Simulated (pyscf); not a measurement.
## Addition across a multiple bond or ene-type step: `[SiH2]1[Si]2=[Si]3[SiH2][SiH]1[SiH2][SiH]([SiH2]2)[SiH2]3` + `[H][H]` → `[SiH2]1[SiH]2[SiH2][SiH]3[SiH2][SiH]1[SiH2][SiH]3[SiH2]2`

Gas phase, singlet surface, charge 0. Bonds broken: H22–H23. Bonds formed: Si1–H23, Si2–H22. Structures and frequencies: ωB97X-D3(BJ)/def2-SVP in PySCF.

Transition state (Å):

```xyz
23

Si     2.2329     1.7521     0.8078
Si     1.0151     1.2527    -1.1681
Si     1.4070    -0.8906    -1.9630
Si     0.9482    -1.7775     0.1413
Si     2.4863    -0.5185     1.3621
Si    -1.2323    -1.1123     0.6865
Si    -1.5399     1.1993     0.9225
Si     0.2761     2.1259     2.0560
Si    -1.1271     2.1417    -1.1672
H      0.5037    -1.2447    -3.0942
H      2.8377    -1.0390    -2.3572
H      1.0465    -3.2680     0.1851
H      3.8488    -1.0504     1.0435
H      2.2560    -0.7090     2.8275
H     -1.5954    -1.7567     1.9855
H     -2.1707    -1.6213    -0.3626
H     -2.9181     1.4754     1.4299
H      0.4115     1.4980     3.4067
H     -0.0206     3.5791     2.2583
H     -1.9321     1.6703    -2.3294
H     -1.0653     3.6314    -1.1311
H      1.9167     2.2608    -2.1380
H      2.2811     2.3239    -1.2180
```

One imaginary mode, 1073i cm⁻¹; descent along it reached the two sides named.

```json
[
 {"bond": "H22–H23", "change": "breaks", "reactant side (Å)": "0.761", "saddle": "0.992", "product side": "3.6"},
 {"bond": "Si1–H23", "change": "forms", "reactant side (Å)": "4.8", "saddle": "2.106", "product side": "1.492"},
 {"bond": "Si2–H22", "change": "forms", "reactant side (Å)": "3.3", "saddle": "1.664", "product side": "1.492"}
]
```

Electronic energies relative to the separated reactants (eV):

```
level                   barrier  reaction energy  reverse barrier
----------------------  -------  ---------------  ---------------
ωB97X-D3(BJ)/def2-TZVP     0.79            -2.39             3.17
PBE/def2-TZVP              0.58            -2.09             2.67
r²SCAN/def2-TZVP           0.63            -2.27             2.90
B3LYP-D3(BJ)/def2-TZVP     0.81            -2.24             3.05
PBE0-D3(BJ)/def2-TZVP      0.55            -2.34             2.89
M06-2X/def2-TZVP           0.69            -2.36             3.05
ωB97M-D3(BJ)/def2-TZVP     0.63            -2.43             3.06
HF/def2-TZVP               1.12            -2.97             4.10
```

With ωB97M-D3(BJ)/def2-TZVP energies and thermal terms (ideal gas, 1 atm, RRHO with modes under 100 cm⁻¹ raised to 100, one conformer, R ln 2 for chiral ones without a mode under 150 cm⁻¹), in eV:

| T (K) | ΔH‡ | ΔG‡ | ΔH | ΔG |
|---|---|---|---|---|
| 298 | 0.64 | 1.02 | -2.34 | -1.95 |
| 600 | 0.60 | 1.41 | -2.36 | -1.54 |
| 900 | 0.60 | 1.82 | -2.34 | -1.13 |
| 1200 | 0.61 | 2.23 | -2.31 | -0.73 |

At the saddle there is also a short H–Si contact that neither side keeps. This is the saddle that the search found; another between the same sides may lie lower. The restricted solution of the Si=Si reactant is unstable towards spin polarisation, while those of the saddle and the product are stable. All energies here use the restricted reactant, so a spin-polarised one, being lower, would raise the barrier and make the reaction less exothermic. The nine-atom cage is a hydrogen-capped model of the (100) dimer, relaxed without constraints.
